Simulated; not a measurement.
A run for the program: R-B3LYP/def2-TZVPPD on CH6O2 (a complex), monomers drawn apart or pushed together. Files ending in .json are basis or fitting sets from the Basis Set Exchange.

Input:
```yaml
crystal:
  periodic: [false, false, false]
  atoms:
    - {symbol: O, position_ang: [0.14487543, -0.00836163, -0.15266882]}
    - {symbol: H, position_ang: [-0.32316554, -0.70630735, -0.62397733]}
    - {symbol: H, position_ang: [-0.14574739, 0.81884071, -0.55223325]}
    - {symbol: C, position_ang: [0.65177454, -0.24144663, 3.24657655]}
    - {symbol: O, position_ang: [-0.51447489, -0.05330024, 2.46831867]}
    - {symbol: H, position_ang: [1.15377914, -1.19088047, 3.02252720]}
    - {symbol: H, position_ang: [0.34802819, -0.25709950, 4.29370341]}
    - {symbol: H, position_ang: [1.37724086, 0.57073581, 3.11361718]}
    - {symbol: H, position_ang: [-0.26119155, -0.03882430, 1.53279425]}
basis:
  gaussian:
    orbitals: def2-TZVPPD.json
hamiltonian:
  xc: {name: B3LYP}
scf: {lower_state_search: off}
```

Program output:

```
WARN dft: RAYON_NUM_THREADS=1 ignored (pool sized by the plan → 1); use --threads N
Functional definition: B3LYP
these checks for a lower state are left out or cut short: stability, starts, cluster_reference, orbital_swaps, neighbouring_geometries, increment
integrals: 0.09 GiB planned
896 factors; their error is unknown
mean field: 0.96 GiB planned
mean field evaluation 1: about -5222.0591 eV, gradient 7.4e1 eV
mean field evaluation 2: about -5206.2893 eV, gradient 1.2e2 eV
mean field evaluation 4: about -5231.4763 eV, gradient 5.9e0 eV
mean field evaluation 8: about -5231.5382 eV, gradient 5.3e-1 eV
mean field evaluation 16: about -5231.5385 eV, gradient 1.7e-6 eV
mean field -5231.53851998 eV, -192.2554945452 hartree, gradient 2.9e-6 eV, S^2 0.000000; 0 other end points of the search recorded, 0 dependent functions left out
reference -5231.53879812 eV, -192.2555047666 hartree; 14, 14 occupied and 205, 205 virtual orbitals, 896 factors
Total energy: -5231.53879812 eV, -192.2555047666 hartree
Checks for a lower state left out: stability, starts, cluster_reference, orbital_swaps, neighbouring_geometries, increment
```

The run converged.

Cost: around 6 core-seconds (rough).
